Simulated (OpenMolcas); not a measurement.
# C2H2 (acetylene), step by step

Aim: a single-point energy (HF/STO-3G), then the energy (CASSCF(2,2)/STO-3G), then the energy (CASPT2(2,2)/STO-3G), then the energy (SC-NEVPT2(2,2)/STO-3G), then a single-point energy (MRCI(2,2)/STO-3G) of C2H2 (acetylene). 

Program for the calculation: OpenMolcas 26.06.

2 further runs of the same task are left out: 2 set aside as unsound or not needed.

### Step 1. The system as given

The species is C2H2 (4 atoms), meant as a singlet with charge 0. SMILES: `C#C`. The C2–H4 distance was set to 2.130 Å, away from the relaxed value. At this shape a bond of the SMILES string is far longer than usual.

Bond lengths: C1–C2 1.197 Å, C1–H3 1.065 Å. Angles: C2–C1–H3 180.0°.

### Step 2. The energy at HF/STO-3G (run 1)

step1.input

```
* C2H2 Hartree-Fock
>>> EXPORT MOLCAS_PRINT=2
&gateway
baslib=$CurrDir
coord
4
bohr
C      0.81672640    -2.84682516     1.05237147
C      0.22902158    -0.79798410     0.29496924
H      1.33961362    -4.66927704     1.72605883
H     -0.81673963     2.84687241    -1.05238848
basis=STO-3G
group=NoSym
&seward
&scf
prorbitals=1 1
```

The basis set STO-3G is read from a file made from the Basis Set Exchange's data (not shown).

Run with:

```
export MOLCAS_MEM=1860
pymolcas step1.input > step1.log
```

The program printed (excerpt; [...] marks lines left out):

```text
--- Start Module: gateway ---
[...]
--- Stop Module: gateway /rc=_RC_ALL_IS_WELL_ ---
--- Start Module: seward ---
[...]
      Basis functions           12
--- Stop Module: seward /rc=_RC_ALL_IS_WELL_ ---
--- Start Module: scf ---
[...]
       Convergence after   9 Iterations
[...]
::    Total SCF energy                                -75.5678864266
[...]
      Total spin, S                                     0.0000000000
[...]
      Total electronic charge=   14.000000
      Total            charge=   -0.000000
[...]
      Dipole Moment (debye):
      Origin of the operator (angstrom)=    0.2660   -0.9270    0.3427
                   X= -3.7699E-01               Y=  1.3140E+00               Z= -4.8574E-01           Total=  1.4507E+00
      Quadrupole Moment (debye*angstrom):
[...]
--- Stop Module: scf /rc=_RC_ALL_IS_WELL_ ---
[...]
```

Run time: 1.6 s. Hardware: 1 thread of Arm Neoverse V1, shared host; peak memory 0.37 GiB.

### Step 3. The energy at CASSCF(2,2)/STO-3G (run 2)

step2.input

```
* C2H2 CASSCF
&GATEWAY
BasLib
$CurrDir
Coord
4
bohr
C      0.81672640    -2.84682516     1.05237147
C      0.22902158    -0.79798410     0.29496924
H      1.33961362    -4.66927704     1.72605883
H     -0.81673963     2.84687241    -1.05238848
Basis
STO-3G
Group
NoSym
&SEWARD
&RASSCF
FileOrb
$CurrDir/step1.ScfOrb
Spin
1
Nactel
2 0 0
Inactive
6
Ras2
2
OrbListing
Nothing
OrbAppear
Compact
```

The basis set STO-3G is read from a file made from the Basis Set Exchange's data (not shown).

Run with:

```
export MOLCAS_MEM=1860
pymolcas step2.input > step2.log
```

The program printed (excerpt; [...] marks lines left out):

```text
--- Start Module: gateway ---
[...]
--- Stop Module: gateway /rc=_RC_ALL_IS_WELL_ ---
--- Start Module: seward ---
[...]
      Basis functions           12
--- Stop Module: seward /rc=_RC_ALL_IS_WELL_ ---
--- Start Module: rasscf ---
[...]
      Number of active orbitals                  2
[...]
      Spin quantum number                      0.0
[...]
      Active orbitals                            2
[...]
      Number of CSFs                             3
[...]
      Number of root(s) required                 1
[...]
      Convergence after 44 iterations
[...]
      printout of CI-coefficients larger than  0.05 for root  1
      energy=     -75.599134
      conf/sym  11     Coeff  Weight
             1  20   0.98184 0.96401
             3  02  -0.18971 0.03599
      Natural orbitals and occupation numbers for root  1
      sym 1:   1.928016   0.071984
      ************************************************************************************************************************
      *                                                    Final results                                                     *
[...]
::    RASSCF root number  1 Total energy:    -75.59913395
[...]
      Total electronic charge=   14.000000
      Total            charge=   -0.000000
[...]
      Dipole Moment (debye):
      Origin of the operator (angstrom)=    0.2660   -0.9270    0.3427
                   X= -3.6438E-01               Y=  1.2700E+00               Z= -4.6947E-01           Total=  1.4022E+00
      Quadrupole Moment (debye*angstrom):
[...]
--- Stop Module: rasscf /rc=_RC_ALL_IS_WELL_ ---
[...]
```

It took 2.3 s on 1 thread of Arm Neoverse V1, shared host; peak memory 0.37 GiB.

### Step 4. A single-point energy at CASPT2(2,2)/STO-3G (run 3)

step3.input

```
* C2H2 CASPT2

&GATEWAY
 BasLib = $CurrDir
 Coord
 4
 bohr
 C      0.81672640    -2.84682516     1.05237147
 C      0.22902158    -0.79798410     0.29496924
 H      1.33961362    -4.66927704     1.72605883
 H     -0.81673963     2.84687241    -1.05238848
 Basis = STO-3G
 Group = NoSym

&SEWARD

&RASSCF
 FileOrb = $CurrDir/step2.RasOrb
 Spin = 1
 Nactel = 2 0 0
 Inactive = 6
 Ras2 = 2
 OrbListing = Nothing
 OrbAppear = Compact

&CASPT2
 Imaginary = 0.1
 Frozen = 2
```

The basis set STO-3G is read from a file made from the Basis Set Exchange's data (not shown).

Run with:

```
export MOLCAS_MEM=1860
pymolcas step3.input > step3.log
```

The program printed (excerpt; [...] marks lines left out):

```text
--- Start Module: gateway ---
[...]
--- Stop Module: gateway /rc=_RC_ALL_IS_WELL_ ---
[...]
      Basis functions           12
[...]
--- Start Module: rasscf ---
[...]
      Number of active orbitals                  2
[...]
      Spin quantum number                      0.0
[...]
      Active orbitals                            2
[...]
      Number of CSFs                             3
[...]
      Number of root(s) required                 1
[...]
      Convergence after  4 iterations
[...]
      printout of CI-coefficients larger than  0.05 for root  1
      energy=     -75.599134
      conf/sym  11     Coeff  Weight
             1  20   0.98184 0.96401
             3  02  -0.18972 0.03599
      Natural orbitals and occupation numbers for root  1
      sym 1:   1.928016   0.071984
      ************************************************************************************************************************
      *                                                    Final results                                                     *
[...]
::    RASSCF root number  1 Total energy:    -75.59913395
[...]
      Total electronic charge=   14.000000
      Total            charge=   -0.000000
[...]
      Dipole Moment (debye):
      Origin of the operator (angstrom)=    0.2660   -0.9270    0.3427
                   X= -3.6439E-01               Y=  1.2701E+00               Z= -4.6949E-01           Total=  1.4022E+00
      Quadrupole Moment (debye*angstrom):
[...]
--- Stop Module: rasscf /rc=_RC_ALL_IS_WELL_ ---
--- Start Module: caspt2 ---
[...]
 ###    WARNING: User changed nr of frozen orbitals.                         ###
 ###############################################################################
[...]
      E2 (Variational):          -0.1637549950
      Total energy:             -75.7628889461
[...]
      Reference weight:           0.89722
[...]
::    CASPT2 Root  1     Total energy:    -75.76288895
[...]
--- Stop Module: caspt2 /rc=_RC_ALL_IS_WELL_ ---
[...]
```

It took 1.7 s on 1 thread of Arm Neoverse V1, shared host; peak memory 0.37 GiB.

### Step 5. The energy at SC-NEVPT2(2,2)/STO-3G (run 4)

step4.input

```
>>> EXPORT MOLCAS_PRINT=2
&GATEWAY
BASLIB
$CurrDir
COORD
4
bohr
C      0.81672640    -2.84682516     1.05237147
C      0.22902158    -0.79798410     0.29496924
H      1.33961362    -4.66927704     1.72605883
H     -0.81673963     2.84687241    -1.05238848
BASIS
STO-3G
GROUP
NoSym
&SEWARD
&RASSCF
FILEORB
$CurrDir/step2.RasOrb
SPIN
1
NACTEL
2 0 0
INACTIVE
6
RAS2
2
ORBLISTING
Nothing
ORBAPPEAR
Compact
&CASPT2
SC-NEVPT2
FROZEN
2
```

The basis set STO-3G is read from a file made from the Basis Set Exchange's data (not shown).

Run with:

```
export MOLCAS_MEM=1860
pymolcas step4.input > step4.log
```

The program printed (excerpt; [...] marks lines left out):

```text
--- Start Module: gateway ---
[...]
--- Stop Module: gateway /rc=_RC_ALL_IS_WELL_ ---
[...]
      Basis functions           12
[...]
--- Start Module: rasscf ---
[...]
      Number of active orbitals                  2
[...]
      Spin quantum number                      0.0
[...]
      Active orbitals                            2
[...]
      Number of CSFs                             3
[...]
      Number of root(s) required                 1
[...]
      Convergence after  4 iterations
[...]
      printout of CI-coefficients larger than  0.05 for root  1
      energy=     -75.599134
      conf/sym  11     Coeff  Weight
             1  20   0.98184 0.96401
             3  02  -0.18972 0.03599
      Natural orbitals and occupation numbers for root  1
      sym 1:   1.928016   0.071984
      ************************************************************************************************************************
      *                                                    Final results                                                     *
[...]
::    RASSCF root number  1 Total energy:    -75.59913395
[...]
      Total electronic charge=   14.000000
      Total            charge=   -0.000000
[...]
      Dipole Moment (debye):
      Origin of the operator (angstrom)=    0.2660   -0.9270    0.3427
                   X= -3.6439E-01               Y=  1.2701E+00               Z= -4.6949E-01           Total=  1.4022E+00
      Quadrupole Moment (debye*angstrom):
[...]
--- Stop Module: rasscf /rc=_RC_ALL_IS_WELL_ ---
--- Start Module: caspt2 ---
[...]
 ###    WARNING: User changed nr of frozen orbitals.                         ###
 ###############################################################################
[...]
      E2 (Variational):          -0.1712828189
[...]
      E2 (Variational):          -0.1710246595
      Total energy:             -75.7701586107
[...]
      Reference weight:           0.88821
[...]
::    SC-NEVPT2 Root  1     Total energy:    -75.77015861
[...]
--- Stop Module: caspt2 /rc=_RC_ALL_IS_WELL_ ---
[...]
```

Wall time 1.7 s (1 thread of Arm Neoverse V1, shared host); peak memory 0.37 GiB.

### Step 6. The energy at MRCI(2,2)/STO-3G (run 5)

step5.input

```
&GATEWAY
 BasLib=$CurrDir
 Coord
 4
 bohr
 C      0.81672640    -2.84682516     1.05237147
 C      0.22902158    -0.79798410     0.29496924
 H      1.33961362    -4.66927704     1.72605883
 H     -0.81673963     2.84687241    -1.05238848
 Basis=STO-3G
 Group=NoSym

&SEWARD

&RASSCF
 FileOrb=$CurrDir/step2.RasOrb
 Spin=1
 Nactel=2 0 0
 Inactive=6
 Ras2=2
 OrbListing=Nothing
 OrbAppear=Compact

&MOTRA
 LumOrb
 Frozen=2

&GUGA
 Electrons=10
 Spin=1
 Inactive=4
 Active=2
 CIAll=1

&MRCI
 SDCI
```

The basis set STO-3G is read from a file made from the Basis Set Exchange's data (not shown).

Run with:

```
export MOLCAS_MEM=1860
pymolcas step5.input > step5.log
```

The program printed (excerpt; [...] marks lines left out):

```text
--- Start Module: gateway ---
[...]
--- Stop Module: gateway /rc=_RC_ALL_IS_WELL_ ---
[...]
      Basis functions           12
[...]
      Number of active orbitals                  2
[...]
      Spin quantum number                      0.0
[...]
      Active orbitals                            2
[...]
      Number of CSFs                             3
[...]
      Number of root(s) required                 1
[...]
      Convergence after  4 iterations
[...]
      printout of CI-coefficients larger than  0.05 for root  1
      energy=     -75.599134
      conf/sym  11     Coeff  Weight
             1  20   0.98184 0.96401
             3  02  -0.18972 0.03599
      Natural orbitals and occupation numbers for root  1
      sym 1:   1.928016   0.071984
      ************************************************************************************************************************
      *                                                    Final results                                                     *
[...]
::    RASSCF root number  1 Total energy:    -75.59913395
[...]
      Dipole Moment (debye):
      Origin of the operator (angstrom)=    0.2660   -0.9270    0.3427
                   X= -3.6439E-01               Y=  1.2701E+00               Z= -4.6949E-01           Total=  1.4022E+00
      Quadrupole Moment (debye*angstrom):
[...]
      *** WARNING: Default frozen orbitals is overwritten by user input.
      *** Default values:   2
[...]
--- Start Module: guga ---
[...]
--- Stop Module: guga /rc=_RC_ALL_IS_WELL_ ---
--- Start Module: mrci ---
[...]
       (But an ACPF correction will be computed)
       USE THE DEFAULT ACPF G-VALUE GFAC=  0.20000000000000001
[...]
                      CI ENERGY:   -75.80612852
[...]
                ACPF CORRECTION:    -0.04028399
[...]
      Total electronic charge=   14.000000
      Total            charge=   -0.000000
[...]
     ACPF CORRECTION:     -0.04028399
[...]
  CI State   1     Total energy:    -75.80612852     QDav:     -0.05293023     QACPF:     -0.04028399
[...]
--- Stop Module: mrci /rc=_RC_ALL_IS_WELL_ ---
[...]
```

Run time: 1.8 s. Hardware: 1 thread of Arm Neoverse V1, shared host; peak memory 0.37 GiB.

### Step 7. What came out

| quantity | value |
| --- | --- |
| run 1, HF/STO-3G: total energy | -75.56789 Eh |
| run 1, HF/STO-3G: dipole moment | 1.45 D |
| run 1, HF/STO-3G: HOMO energy | -8.85 eV |
| run 1, HF/STO-3G: LUMO energy | 2.32 eV |
| run 1, HF/STO-3G: HOMO–LUMO gap | 11.17 eV |
| run 2, CASSCF(2,2)/STO-3G | no result (a known fault or a wrong state: its values are left out) |
| run 3, CASPT2(2,2)/STO-3G | no result (a known fault or a wrong state: its values are left out) |
| run 4, SC-NEVPT2(2,2)/STO-3G | no result (a known fault or a wrong state: its values are left out) |
| run 5, MRCI(2,2)/STO-3G | no result (a known fault or a wrong state: its values are left out) |

In words: Mulliken charges (run 1, HF/STO-3G) run from -0.16 on C1 to +0.15 on H4. 4 of the 5 runs ended normally but are set aside, since settings or state are in doubt.
